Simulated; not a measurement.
Input for the program: U-wB97X-V/cc-pV(T+d)Z on CH6Si (SMILES C[SiH3]), a point of a bond scan (R = 2.814 Å). Files ending in .json are basis or fitting sets from the Basis Set Exchange.

Input:
```yaml
crystal:
  periodic: [false, false, false]
  atoms:
    - {symbol: C, position_ang: [-1.23648686, -0.11630014, 0.01880170]}
    - {symbol: Si, position_ang: [1.56502696, 0.14720161, -0.02379740]}
    - {symbol: H, position_ang: [-1.68363263, 0.59555750, 0.71505463]}
    - {symbol: H, position_ang: [-1.52801724, -1.12125862, 0.32947400]}
    - {symbol: H, position_ang: [-1.65959714, 0.06752666, -0.97045772]}
    - {symbol: H, position_ang: [1.95468795, 1.51461862, -0.44661997]}
    - {symbol: H, position_ang: [2.16653421, -0.82256076, -0.97152832]}
    - {symbol: H, position_ang: [2.13381361, -0.10372851, 1.32303584]}
basis:
  gaussian:
    orbitals: cc-pV_T+d_Z.json
hamiltonian:
  xc: {name: wB97X-V}
magnetization: {spin_polarized: true, initial_magnetization: 0}
```

The log:

```
WARN dft: RAYON_NUM_THREADS=2 ignored (pool sized by the plan → 2); use --threads N
Functional definition: wB97X-V
integrals: 0.07 GiB planned
841 factors; their error is unknown
integrals: 0.10 GiB planned
217 factors; integrals over basis functions are off by at most 1.3e-5 eV
mean field: 0.83 GiB planned
mean field evaluation 1: about -9005.3593 eV, gradient 2.5e1 eV
mean field evaluation 2: about -9005.4591 eV, gradient 2.5e1 eV
mean field evaluation 4: about -9008.9021 eV, gradient 4.2e-1 eV
mean field evaluation 8: about -9008.9425 eV, gradient 1.4e-1 eV
mean field evaluation 16: about -9008.9425 eV, gradient 3.0e-5 eV
mean field -9008.94254394 eV, -331.0725320093 hartree, gradient 3.9e-5 eV, S^2 0.000000; 1 other end points of the search recorded, 0 dependent functions left out
reference -9008.94254196 eV, -331.0725319365 hartree; 13, 13 occupied and 140, 140 virtual orbitals, 841 factors
Total energy: -9008.94254196 eV, -331.0725319365 hartree
```

The calculation finished and met its thresholds.

Cost: about 13 core-seconds (a rough figure).
